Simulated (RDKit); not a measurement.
**CH2Cl2 (dichloromethane) at 3 levels**

Wanted: a comparison of 3 runs (MMFF94, UFF, extended Hückel) of CH2Cl2 (dichloromethane). The job is set up through a Python script.

The results are computed with RDKit 2026.09.1.

1 further run of the same task is left out (set aside as unsound or not needed).

## Step 1: The molecule

CH2Cl2 has 5 atoms, charge 0, and is taken as a singlet. As SMILES, `ClCCl`. The shape is that of a GFN2-xTB optimisation.

Bond lengths: Cl1–C2 1.772 Å, C2–Cl3 1.771 Å, C2–H4 1.088 Å, C2–H5 1.089 Å. Angles: Cl1–C2–Cl3 111.2°, Cl1–C2–H4 108.4°, Cl1–C2–H5 108.4°, Cl3–C2–H4 108.5°, Cl3–C2–H5 108.4°, H4–C2–H5 111.9°.

## Step 2: The energy at MMFF94 (run 1)

Contents of mol.sdf:

```

     RDKit          3D

  5  4  0  0  0  0  0  0  0  0999 V2000
    1.6362   -0.3264    0.2559 Cl  0  0  0  0  0  0  0  0  0  0  0  0
   -0.1095   -0.0891    0.0674 C   0  0  0  0  0  0  0  0  0  0  0  0
   -0.4587    1.2891   -0.9879 Cl  0  0  0  0  0  0  0  0  0  0  0  0
   -0.5310   -0.9853   -0.3840 H   0  0  0  0  0  0  0  0  0  0  0  0
   -0.5369    0.1117    1.0486 H   0  0  0  0  0  0  0  0  0  0  0  0
  2  1  1  0
  3  2  1  0
  4  2  1  0
  5  2  1  0
M  END
$$$$
```

Contents of ff.py:

```python
import json
import numpy as np
from rdkit import Chem
from rdkit.Chem import AllChem

mol = Chem.MolFromMolFile("mol.sdf", removeHs=False)
symbols = [a.GetSymbol() for a in mol.GetAtoms()]
start = mol.GetConformer().GetPositions().copy()

props = AllChem.MMFFGetMoleculeProperties(mol, mmffVariant="MMFF94")
ff = AllChem.MMFFGetMoleculeForceField(mol, props)
e = ff.CalcEnergy()
g = np.array(ff.CalcGrad()).reshape(-1, 3)
print(f"MMFF94 energy {e:.5f} kcal/mol, gradient norm {np.linalg.norm(g):.4f} kcal/mol/angstrom")
print("atom  type  charge   gradient")
for i, a in enumerate(symbols):
    print(f"{a:<2}{i + 1:<3} {props.GetMMFFAtomType(i):4d} {props.GetMMFFPartialCharge(i):8.4f}  " + " ".join(f"{c:9.4f}" for c in g[i]))
names = ["Bond", "Angle", "StretchBend", "Oop", "Torsion", "VdW", "Ele"]
terms = []
for name in names:
    for other in names:
        getattr(props, f"SetMMFF{other}Term")(other == name)
    terms.append(AllChem.MMFFGetMoleculeForceField(mol, props).CalcEnergy())
    print(f"{name:<12} {terms[-1]:11.5f} kcal/mol")
json.dump(dict(symbols=symbols, start=start.tolist(), energy=e, gradient=g.tolist(), charges_other=[props.GetMMFFPartialCharge(i) for i in range(len(symbols))], atom_types=[str(props.GetMMFFAtomType(i)) for i in range(len(symbols))], energy_term_names=names, energy_terms=terms), open("results.json", "w"))
```

Started as:

```
$ python ff.py
```

Log:

```text
MMFF94 energy 0.12749 kcal/mol, gradient norm 8.9302 kcal/mol/angstrom
atom  type  charge   gradient
Cl1     12  -0.2900     0.7767   -0.8309    0.6298
C 2      1   0.5800    -5.1468   -3.9632    2.5146
Cl3     12  -0.2900    -0.9537    0.3445   -0.1845
H 4      5   0.0000     2.7617    2.2686   -1.4530
H 5      5   0.0000     2.5622    2.1811   -1.5068
Bond             0.01465 kcal/mol
Angle            0.12598 kcal/mol
StretchBend     -0.01313 kcal/mol
Oop              0.00000 kcal/mol
Torsion          0.00000 kcal/mol
VdW              0.00000 kcal/mol
Ele              0.00000 kcal/mol
```

It took 0.22 s on 1 thread of Intel Xeon Platinum 8259CL at 2.50GHz (Skylake/Cascade Lake), shared host.

## Step 3: A single-point energy at UFF (run 2)

Contents of mol.xyz:

```xyz
5

Cl     1.636150    -0.326440     0.255880
C     -0.109470    -0.089060     0.067360
Cl    -0.458740     1.289120    -0.987910
H     -0.531050    -0.985300    -0.383950
H     -0.536880     0.111690     1.048620
```

Contents of job.py:

```python
# UFF energy with RDKit
import json
import numpy as np
from rdkit import Chem
from rdkit.Chem import AllChem
from rdkit.Chem import rdDetermineBonds

mol = Chem.MolFromXYZFile("mol.xyz")
rdDetermineBonds.DetermineBonds(mol, charge=0)
print("perceived SMILES:", Chem.MolToSmiles(Chem.RemoveHs(mol)))
symbols = [a.GetSymbol() for a in mol.GetAtoms()]
start = mol.GetConformer().GetPositions().copy()

ff = AllChem.UFFGetMoleculeForceField(mol)
e = ff.CalcEnergy()
g = np.array(ff.CalcGrad()).reshape(-1, 3)
print(f"UFF energy {e:.5f} kcal/mol, gradient norm {np.linalg.norm(g):.4f} kcal/mol/angstrom")
json.dump(dict(symbols=symbols, start=start.tolist(), energy=e, gradient=g.tolist()), open("results.json", "w"))
```

Started as:

```
$ python job.py
```

Log:

```text
perceived SMILES: ClCCl
UFF energy 0.53793 kcal/mol, gradient norm 24.8773 kcal/mol/angstrom
```

It took 0.22 s on 1 thread of Intel Xeon Platinum 8259CL at 2.50GHz (Skylake/Cascade Lake), shared host.

## Step 4: The charge distribution at extended Hückel (run 3)

mol.xyz is that of step 3.

Contents of job.py:

```python
# eht eht with RDKit
import json
import numpy as np
from rdkit import Chem
from rdkit.Chem import AllChem
from rdkit.Chem import rdDetermineBonds
from rdkit.Chem import rdEHTTools

m = Chem.MolFromXYZFile("mol.xyz")
symbols = [a.GetSymbol() for a in m.GetAtoms()]
start = m.GetConformer().GetPositions().copy()

ok, res = rdEHTTools.RunMol(m, keepOverlapAndHamiltonianMatrices=True)
if not ok:
    raise RuntimeError("the extended Hueckel run failed")
eps = np.array(res.GetOrbitalEnergies())
nel = res.numElectrons
homo = (nel + 1) // 2 - 1
print(f"{res.numOrbitals} orbitals, {nel} valence electrons, sum of one-electron energies {res.totalEnergy:.4f} eV")
for i in range(max(0, homo - 5), min(len(eps), homo + 4)):
    print(f"{i + 1:4d} {eps[i]:10.4f} eV", "(HOMO)" if i == homo else "(LUMO)" if i == homo + 1 else "")
q = np.array(res.GetAtomicCharges())
print("Mulliken charges:", " ".join(f"{a}{i + 1}={c:+.3f}" for i, (a, c) in enumerate(zip(symbols, q))))
op = res.GetReducedOverlapPopulationMatrix()
pairs = [(k, i, op[i * (i + 1) // 2 + k]) for i in range(len(symbols)) for k in range(i) if abs(op[i * (i + 1) // 2 + k]) > 0.1]
print("reduced overlap populations above 0.1")
for k, i, p in pairs:
    print(f"  {symbols[k]}{k + 1}-{symbols[i]}{i + 1} {p:7.3f}")
json.dump(dict(symbols=symbols, start=start.tolist(), energy=res.totalEnergy * 23.060548, homo=eps[homo], lumo=eps[homo + 1] if homo + 1 < len(eps) else None, orbital_energies=eps.round(4).tolist(), charges_mulliken=q.tolist(), bond_orders=[[k + 1, i + 1, round(p, 4)] for k, i, p in pairs], nel=nel), open("results.json", "w"))
```

Started as:

```
$ python job.py
```

Log:

```text
14 orbitals, 20 valence electrons, sum of one-electron energies -355.7540 eV
   5   -15.8610 eV
   6   -15.1095 eV
   7   -13.8353 eV
   8   -13.5368 eV
   9   -12.9827 eV
  10   -12.7877 eV (HOMO)
  11     4.0464 eV (LUMO)
  12     4.5267 eV
  13     6.1428 eV
Mulliken charges: Cl1=-0.214 C2=+0.440 Cl3=-0.214 H4=-0.006 H5=-0.006
reduced overlap populations above 0.1
  Cl1-C2   0.644
  Cl1-Cl3  -0.135
  C2-Cl3   0.645
  C2-H4   0.803
  C2-H5   0.803
```

Wall time 0.22 s (1 thread of Intel Xeon Platinum 8259CL at 2.50GHz (Skylake/Cascade Lake), shared host).

Atomic charges (e):

| atom | Mulliken |
| --- | --- |
| Cl1 | -0.214 |
| C2 | +0.440 |
| Cl3 | -0.214 |
| H4 | -0.006 |
| H5 | -0.006 |

## Step 5: Overview of the runs

```csv
run,level,task,energy (Eh),largest force (eV/Å),wall time
1,MMFF94,energy,0.000203,0.302,0.22 s
2,UFF,energy,0.000857,0.634,0.22 s
3,extended Hückel,properties,-13.073717,–,0.22 s
```

## Step 6: Outcome

| quantity | value |
| --- | --- |
| run 3: sum of orbital energies | -13.07372 Eh |
| run 3: HOMO energy | -12.79 eV |
| run 3: LUMO energy | 4.05 eV |
| run 3: HOMO–LUMO gap | 16.83 eV |

Force-field and semi-empirical energies have zeros of their own, so their totals don't compare. All runs together took 0.66 s, the longest 0.22 s.
